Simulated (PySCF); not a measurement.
A series of substituents X on one scaffold: allyl-X. Isolated molecules, 0 K electronic values unless said otherwise. One relaxed conformer stands for each flexible species; it need not be the lowest. Strings in code marks are SMILES.

The S1–T1 gap (TDA) from two functionals at the same geometries (B3LYP-D3(BJ)/def2-TZVP), both in PySCF: PBE-D3(BJ)/def2-TZVP and B3LYP-D3(BJ)/def2-TZVP. B3LYP has the VWN-RPA correlation part, as in Gaussian. Excitations are Tamm–Dancoff values on a coarser integration grid. The basis has no diffuse functions, so Rydberg states are missing or too high.

```tsv
species	PBE-D3(BJ)/def2-TZVP (eV)	B3LYP-D3(BJ)/def2-TZVP (eV)
X = H (`C(=C)C`)	2.61	2.94
X = ethyl (`C=CCCC` (C–C–C–C torsion -120°, C–C–C–C torsion 65°))	2.35	2.82
X = amino	0.71	1.34
X = formyl (`O=CCC=C` (C–C–C–C torsion 120°, C–C–C–O torsion -131°))	0.61	0.62
X = silyl (`C=CC[SiH3]` (C–C–C–Si torsion 106°))	1.78	2.28
X = methylthio	0.30	0.55
X = ethynyl (`C#CCC=C`)	1.05	1.80
X = boryl (`BCC=C`)	0.20	0.23
X = siloxy	1.11	1.93
X = thioformyl (`C(=C)CC=S` (C–C–C–C torsion -118°, C–C–C–S torsion 126°))	0.53	0.52
```

Over these rows, drawn at random from the members with no instability flagged (it was tested for open shells, ions and some series alone), PBE minus B3LYP-D3(BJ): mean -0.38 eV, from -0.83 eV to +0.01 eV.
